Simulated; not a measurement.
Program: an electronic-structure code.

Input file:

```yaml
crystal:
  periodic: [false, false, false]
  atoms:
    - { symbol: O, position_ang: [1.078399, 1.192346, -0.771542] }
    - { symbol: C, position_ang: [0.376739, 0.287772, -0.288071] }
    - { symbol: Si, position_ang: [-0.890827, -0.392208, 0.722893] }
    - { symbol: H, position_ang: [1.774662, 0.887927, -1.425118] }
    - { symbol: H, position_ang: [-2.040036, -0.844792, -0.114567] }
    - { symbol: H, position_ang: [-0.298937, -1.131055, 1.876385] }
total_charge: 1
basis:
  gaussian: { orbitals: def2-SVP }
hamiltonian:
  xc: pbe
neb:
  order_check: false
  images: 5
  f_tol: 0.05
  max_iterations: 8
  final_atoms:
    - { symbol: O, position_ang: [1.12736089, 0.81098527, -0.21902658] }
    - { symbol: C, position_ang: [0.27271608, -0.01164771, 0.27706417] }
    - { symbol: Si, position_ang: [-0.92168888, -1.39543204, -0.23415936] }
    - { symbol: H, position_ang: [1.15549112, 0.82748105, -1.20692992] }
    - { symbol: H, position_ang: [-1.94926486, -0.25801886, -0.01855066] }
  initial_path: idpp
```

Command:

```bash
$ dft run input.yaml --threads 1 --pin off --max-ram 2048MiB --backend cpu --events-out ev --progress --plain --runs-dir out
```

**Question.** What happens when this is run?

**Answer.** The program refused the input.

```
Error: invalid value for `neb.final_atoms`: lists 5 atoms but crystal.atoms has 6 — the final endpoint must contain the same atoms in the same order
```

The PBE/def2-SVP path search behind this (6 atoms in its input) lasted 0.02 s of wall time on one thread of AMD EPYC 9R45 (Zen 5). The host was shared with other jobs. The program was a development build.
